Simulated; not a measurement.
# Smallest direct gap on the k points sampled of chalcopyrite ZnSnAs2 at several levels of theory

No measured gap is used here. At LDA+SOC and PBEsol+SOC the crystal is practically gapless: their 0.01 eV is a small splitting between neighbouring bands on the k mesh, not a semiconductor's gap, and the band order may be inverted.

| level (code) | value (eV) |
|---|---|
| LDA+SOC | 0.01 |
| PBEsol+SOC | 0.01 |
| B3LYP (VWN-RPA form) | 0.83 |
| HSE06+SOC | ___ |
| PBE0 | 1.24 |

Problem. Fill in the missing entries.

Solution. 
- HSE06+SOC, value (eV): 0.61

Computed values are for a static lattice. Levels without +SOC have no spin–orbit coupling; where heavier elements are present it shifts gaps, mostly down, and can invert bands.  Values are at the measured cell (atoms relaxed with PBEsol). Cutoffs and k meshes differ between the levels. The program's density-functional and Hartree–Fock values are scalar-relativistic unless marked +SOC, with PAW data made under PBE.
